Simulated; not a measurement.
`C=C(C)C(=O)Cl` + H₂ → `C=C(C)C=O` + HCl  (hydrogenolysis of a C–Cl bond)

Computed with an electronic-structure code on PBE0-D4/def2-TZVP structures; ΔE is electronic, products minus reactants. CCSD(T)/CBS adds triple-zeta CCSD(T) − MP2 to the extrapolated MP2 energy (def2 sets, frozen cores). This one scheme is used for every species. Each species was taken in one conformer, which may not be the lowest.

```
        species  HF/def2-QZVPP energy (Eh)
`C=C(C)C(=O)Cl`                 -688.85346
             H₂                   -1.13348
    `C=C(C)C=O`                 -229.90599
            HCl                 -460.11222
```

(1) Work out ΔE.

Largest T1 diagnostic among the species: 0.014.

Answers

(1) ΔE = (-229.90599) + (-460.11222) − (-688.85346) − (-1.13348) = -0.03127 Eh = -82.1 kJ/mol. CCSD(T)/CBS gives -46.9 kJ/mol.

From PBE to PBE0 (25 % exact exchange), in def2-TZVPP and without D4, ΔE moves by −12.2 kJ/mol. Leaving LDA and LC-ωPBE aside and taking each functional with its dispersion term where it has one, the values, not all of them listed here, spread over 32.0 kJ/mol, from BHLYP-D4 to revPBE-D4. LDA lies +7.9 kJ/mol from PBE without D4.

Wall times of runs on species here (2 to 11 atoms): CCSD(T)/def2-QZVPP single point (2 runs), 0.15 to 0.95 s each on 2 threads; PBE0-D4/def2-TZVP vibrational analysis (4 runs), 0.15 s to 2.8 min each on 2 to 4 threads. They ran on Arm Neoverse V1 or Arm Neoverse V2 (where recorded). Some hosts were shared, and the program was a development build.
